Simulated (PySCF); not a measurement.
**Static response to an electric field**

Compound: 2-chlorobutane, C4H9Cl.
Numbering: `[CH3:1][CH2:2][C@H:3]([CH3:4])[Cl:5]` (hydrogens: H6, H7, H8 on C1; H9, H10 on C2; H11 on C3; H12, H13, H14 on C4)

Structure used (GFN2-xTB), in Å, numbered top down from 1:
```
atom  x, y, z in Å
C1     1.878   -0.189    0.465
C2     0.578   -0.438   -0.290
C3    -0.586    0.380    0.254
C4    -1.903    0.051   -0.428
Cl5   -0.246    2.129    0.014
H6     2.678   -0.796    0.048
H7     1.765   -0.444    1.517
H8     2.166    0.857    0.394
H9     0.309   -1.495   -0.212
H10    0.715   -0.203   -1.347
H11   -0.670    0.248    1.336
H12   -2.157   -0.993   -0.252
H13   -1.825    0.216   -1.500
H14   -2.703    0.675   -0.038
```

Level: B3LYP/def2-SVPD (PySCF), static field, nuclei fixed, core orbitals frozen in the response. The polarisability tensor in these axes (au):

```
x   68.68 -0.45  2.63
y   -0.45 69.54  0.51
z    2.63  0.51 56.87
```

Task: Diagonalise the tensor; give its mean and Δα, where Δα² is half the sum of the squared differences of the eigenvalues.

Result: Principal values 56.28, 69.04 and 69.77 au; mean 65.03 au = 9.64 Å³ = 10.72 × 10⁻⁴⁰ C²·m²/J; Δα = 13.14 au (20 % of the mean).

Task: What is the dipole moment, and where does it point?

Result: (-0.31, -2.13, 0.13) D, 2.15 D in size, pointing from the negative to the positive side. Measured along this direction, the outermost atoms are Cl5 at the negative end and H9 at the positive end.

Task: Give the principal axes and the span of the nuclei along them.

Result: Largest value along (-0.52, 0.85, -0.07), where the nuclei span 4.07 Å; middle along (0.83, 0.53, 0.20), 4.68 Å; least along (-0.21, -0.04, 0.98), 2.89 Å. The strongest response doesn't lie along the longest of the three spans.

Task: Refractivity n − 1 of an ideal gas of it at 500 K and 1 atm, from the electronic α?

Result: N = p/kT = 1.4678 × 10¹⁹ cm⁻³, so n − 1 = 2π × N × 9.64 × 10⁻²⁴ cm³ = 889 × 10⁻⁶ at long wavelengths.

Task: What depolarisation ratio follows for Rayleigh scattering of linearly polarised light, taking the static tensor?

Result: ρ = 3Δα²/(45ᾱ² + 4Δα²) = 517.7/(190305 + 690.3) = 0.00271.

One conformer (not necessarily the lowest) at the GFN2-xTB geometry, without solvent, vibrations or thermal averaging.

These values come from a run that also computed excited states. On one thread, Arm Neoverse V1, no GPU (shared host), this took 18 s wall.
